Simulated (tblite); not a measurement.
C4H6NO (doublet state).
Atom-mapped SMILES: `[CH3:1][C@@H:2]([O:3])[CH2:4][C:5]#[N:6]` (hydrogens: H7, H8, H9 on C1; H10 on C2; H11, H12 on C4)

A start from a force field or distance geometry was refined with tblite, GFN2-xTB geometry optimisation, gas phase. Values at the start:

```tsv
coordinate	start
C1–C2	1.485 Å
C1–H7	1.098 Å
C2–O3	1.403 Å
C2–C4	1.505 Å
C2–H10	1.119 Å
C4–C5	1.455 Å
C4–H11	1.113 Å
C4–H12	1.126 Å
C5≡N6	1.151 Å
C1–C2–O3	109.5°
C1–C2–C4	113.6°
C2–C4–C5	112.3°
O3–C2–C4	108.4°
C4–C5–N6	177.8°
C1–C2–C4–C5	60°
```

**Question.** How do these coordinates change at the GFN2-xTB level?

**Answer.** 
```
 coordinate  GFN2-xTB (Å or °)  change
      C2–O3              1.303  -0.100
      C2–C4              1.569  +0.064
      C1–C2              1.546  +0.061
     C4–H12              1.093  -0.033
      C4–C5              1.434  -0.021
     C4–H11              1.093  -0.020
      C1–H7              1.088  -0.010
      C5≡N6              1.144  -0.007
     C2–H10              1.124  +0.005
   C1–C2–O3              116.0    +6.5
   O3–C2–C4              113.8    +5.4
   C1–C2–C4              111.9    -1.7
   C4–C5–N6              178.5    +0.7
   C2–C4–C5              112.2    -0.1
C1–C2–C4–C5                 58      -2
```

The energy falls by 0.415 eV over 77 L-BFGS steps, the largest force on an atom goes from 3.31 to 0.009 eV/Å, and the atoms move by 0.299 Å rms after alignment. The bond that changes most is C2–O3 (ends: carbon bonded to 2 C, O and H; oxygen bonded to C), which shortens by 0.100 Å. Bonds longer at the end by more than 0.005 Å: 3 of 11; shorter: 8. Among the dihedrals that turn most is H9–C1–C2–C4, from -96° to -54°. Rotational constants go from 8184, 2228, 1865 to 7676, 2259, 1875 MHz.

Hardware: an Arm Neoverse V2 with one thread, no GPU, shared host with 96 logical CPUs at a one-minute load of 57. Cost: 0.25 s.

Its GFN2-xTB frequencies are all real (lowest 68 cm⁻¹). 3 starts were optimised and ended at 0.00, 0.00 and 0.87 kcal/mol (GFN2-xTB); the lowest of these is shown.

One conformer stands for the species.

These are computed values.
